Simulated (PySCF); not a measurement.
# doublet C2H3N+: levels of theory compared

Aim: a comparison of 6 runs (U-r2SCAN/def2-TZVP, U-revPBE/def2-TZVP, UBLYP/def2-TZVP, UPBE/def2-TZVP, UTPSS/def2-TZVP, UCCSD(T)/def2-TZVP) of doublet C2H3N+. Input form: a Python script.

Program for the calculation: PySCF 2.14.0.

1 further run of the same task is left out (set aside as unsound or not needed).

### Step 1. The structure to begin with

The species is C2H3N+ (6 atoms), meant as a doublet with charge +1. As SMILES of the parent species, `CC#N`. The shape is that of a PBE0-D4/def2-TZVP optimisation. That shape belongs to the parent species and isn't relaxed for this state.

Bond lengths: C1–C2 1.449 Å, C2–N3 1.149 Å, C1–H4 1.091 Å, C1–H5 1.091 Å, C1–H6 1.091 Å. Angles: C1–C2–N3 180.0°, C2–C1–H4 110.1°, C2–C1–H5 110.1°, C2–C1–H6 110.1°, H4–C1–H5 108.8°, H4–C1–H6 108.8°, H5–C1–H6 108.8°.

### Step 2. The energy at U-r2SCAN/def2-TZVP (run 1)

The input, job.py:

```python
from pyscf import gto, dft

mol = gto.M(
    atom='''
C     -0.530900     0.633625    -0.404912
C      1.048647    -1.251396     0.799883
N      2.300949    -2.746074     1.754970
H      0.219435     1.101257    -2.267350
H     -2.451013    -0.084943    -0.622136
H     -0.587119     2.347512     0.739544
''',
    basis='def2-tzvp',
    verbose=4,
    charge=1,
    max_memory=1860,
    unit='bohr',
    spin=1,
)

myscf = dft.UKS(mol)
myscf.xc = 'r2scan'
myscf.conv_tol = 1e-10
myscf.grids.level = 5
myscf.kernel()
if not myscf.converged:
    myscf = myscf.newton().run(myscf.mo_coeff, myscf.mo_occ)

e_tot = myscf.e_tot
print('E = %.10f Eh' % e_tot)
```

Run with:

```bash
$ OMP_NUM_THREADS=1 python job.py
```

The program printed:

```text
PySCF version 2.14.0

[... 57 lines left out ...]
WARN: beta  nocc = 10  HOMO -0.376269022719978 >= LUMO -0.376267873824509
[... 98 lines left out ...]
converged SCF energy = -132.278334295694  <S^2> = 0.75379007  2S+1 = 2.0037865
E = -132.2783342957 Eh
```

Wall time 2.2 min (1 thread of Arm Neoverse V2, shared host); peak memory 0.64 GiB.

### Step 3. A single-point energy at U-revPBE/def2-TZVP (run 2)

The input, input.py:

```python
from pyscf import gto, dft

system = gto.M(
    atom='''
C       -0.280940       0.335300      -0.214270
C        0.554920      -0.662210       0.423280
N        1.217610      -1.453160       0.928690
H        0.116120       0.582760      -1.199830
H       -1.297020      -0.044950      -0.329220
H       -0.310690       1.242250       0.391350
''',
    charge=1,
    spin=1,
    basis='def2-tzvp',
    max_memory=1860,
    verbose=3,
)

mf = dft.UKS(system, xc='revpbe')
mf.grids.level = 5
mf.conv_tol = 1e-10
mf.kernel()
if not mf.converged:
    mf = mf.newton().run(mf.mo_coeff, mf.mo_occ)

e_final = mf.e_tot
print('Final energy', e_final)
```

Run with:

```bash
$ OMP_NUM_THREADS=1 python input.py
```

The program printed:

```text
WARN: HOMO -0.362845678365328 >= LUMO -0.362845678365327

converged SCF energy = -132.32674934215  <S^2> = 0.75207947  2S+1 = 2.0020784
Final energy -132.32674934214972
```

It took 49 s on 1 thread of Arm Neoverse V2, shared host; peak memory 0.59 GiB.

Runs 3 to 5 aren't shown in full; the table further down has their settings and results.

### Step 4. The energy at UCCSD(T)/def2-TZVP (run 6)

The input, calc.py:

```python
from pyscf import gto, scf, cc

molecule = gto.M(
    atom='''
C   -0.280940   0.335300  -0.214270
C    0.554920  -0.662210   0.423280
N    1.217610  -1.453160   0.928690
H    0.116120   0.582760  -1.199830
H   -1.297020  -0.044950  -0.329220
H   -0.310690   1.242250   0.391350
''',
    spin=1,
    max_memory=1860,
    basis='def2-tzvp',
    verbose=3,
    charge=1,
)

myscf = scf.UHF(molecule)
myscf.conv_tol = 1e-10
myscf.kernel()
if not myscf.converged:
    myscf = myscf.newton().run(myscf.mo_coeff, myscf.mo_occ)

mycc = cc.CCSD(myscf, frozen=3)
mycc.kernel()
e_t = mycc.ccsd_t()
e_tot = mycc.e_tot + e_t
print('E(%s) = %.9f' % ('CCSD(T)', e_tot))
```

Run with:

```bash
$ OMP_NUM_THREADS=1 python calc.py
```

The program printed:

```text
converged SCF energy = -131.576240458286  <S^2> = 0.75758736  2S+1 = 2.007573
E(UCCSD) = -132.0439646959339  E_corr = -0.4677242376474741
UCCSD(T) correction = -0.0200342332829369
E(CCSD(T)) = -132.063998929
```

Run time: 4.1 min. Hardware: 1 thread of Arm Neoverse V2, shared host; peak memory 6.1 GiB.

### Step 5. All runs side by side

| run | level | integration grid | frozen core orbitals | energy (Eh) | HOMO energy (eV) | LUMO energy (eV) | ⟨S²⟩ | wall time |
| --- | --- | --- | --- | --- | --- | --- | --- | --- |
| 1 | U-r2SCAN/def2-TZVP | 5 | – | -132.278334 | -16.77 | -15.73 | 0.754 | 2.2 min |
| 2 | U-revPBE/def2-TZVP | 5 | – | -132.326749 | -16.36 | -15.99 | 0.752 | 49 s |
| 3 | UBLYP/def2-TZVP | 5 | – | -132.320513 | -16.29 | -15.99 | 0.752 | 44 s |
| 4 | UPBE/def2-TZVP | 5 | – | -132.188888 | -16.39 | -16.09 | 0.752 | 51 s |
| 5 | UTPSS/def2-TZVP | 5 | – | -132.383969 | -16.52 | -15.92 | 0.753 | 2.6 min |
| 6 | UCCSD(T)/def2-TZVP | – | 3 | -132.063999 | -21.35 | -9.47 | 0.758 | 4.1 min |

### Step 6. Outcome

| quantity | value |
| --- | --- |
| run 6: total energy | -132.06400 Eh |
| run 6: HOMO energy (Hartree–Fock orbitals) (highest over α and β) | -21.35 eV |
| run 6: LUMO energy (Hartree–Fock orbitals) (lowest over α and β) | -9.47 eV |
| run 6: correlation energy (3 core orbitals frozen) | -487.8 mEh |
| run 6: (T) correction | -20.03 mEh |
| run 6: ⟨S²⟩ of the reference determinant | 0.758 |
| run 6: T1 diagnostic | 0.025 |

Totals of different functionals can't be ranked against each other. All runs together took 11 min, the longest 4.1 min.
